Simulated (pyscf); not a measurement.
7 gas-phase steps of one pattern: addition across a multiple bond or ene-type step on the singlet surface, H–H broken and As–H + Ge–H or As–H + H–Si or Ge–H + H–P or H–N + H–Si or H–P + H–Si or H–Sb + H–Si formed. PySCF, gas phase, ωB97X-D3(BJ)/def2-SVP geometries. Electronic energies in kcal/mol, from the separated reactants; ΔE‡ and ΔE at ωB97M-D3(BJ)/def2-TZVP. Rows were drawn at random from the steps of this pattern with a verified saddle, stable references and no exit in the data more than 5 kcal/mol lower.

```csv
row,step,ΔE,ΔE‡
1,HN=Si(Cl)–Cl (SMILES N=[Si](Cl)Cl) + H₂ (SMILES [H][H]) → H₂N–SiH(Cl)–Cl (SMILES N[SiH](Cl)Cl),-63.5,16.5
2,HN=Si(NH₂)–NH₂ (SMILES N=[Si](N)N) + H₂ (SMILES [H][H]) -> H₂N–SiH(NH₂)–NH₂ (SMILES N[SiH](N)N),-51.4,17.8
3,H₂Si=PH (SMILES [SiH2]=P) + H₂ (SMILES [H][H]) → H₃Si–PH₂ (SMILES [SiH3]P),-40.0,28.1
4,HP=GeH₂ (SMILES [PH]=[GeH2]) + H₂ (SMILES [H][H]) → H₂P–GeH₃ (SMILES [PH2][GeH3]),-36.6,35.8
5,H₂Si=AsH (SMILES [SiH2]=[AsH]) + H₂ (SMILES [H][H]) -> H₃Si–AsH₂ (SMILES [SiH3][AsH2]),-36.1,27.5
6,H₂Si=SbH (SMILES [SiH2]=[SbH]) + H₂ (SMILES [H][H]) → H₃Si–SbH₂ (SMILES [SiH3][SbH2]),-33.0,26.4
7,H₂Ge=AsH (SMILES [GeH2]=[AsH]) + H₂ (SMILES [H][H]) -> H₃Ge–AsH₂ (SMILES [GeH3][AsH2]),-32.0,?
```

Problem. From a straight line through the complete rows, estimate the missing barrier and say how far the line can be trusted.

Solution. Over the 6 complete rows the means are -43.4 (ΔE) and 25.3 (ΔE‡); least squares gives b = 0.50 and a = 47.1 kcal/mol, with residuals of 3.7 kcal/mol (root mean square; largest 7.0, row 4). For row 7: 47.1 + 0.50 × (-32.0) = 31.1 kcal/mol, an extrapolation. The computed barrier is 35.1 kcal/mol, 4.0 over the line. The line follows the broad trend, but its scatter leaves single barriers uncertain by several kcal/mol, and the miss for row 7 is of that size. Each barrier is that of the saddle found. Elements up to Kr have no core potential and no relativistic terms here. Elements past Kr carry the def2 core potentials, without spin-orbit coupling.
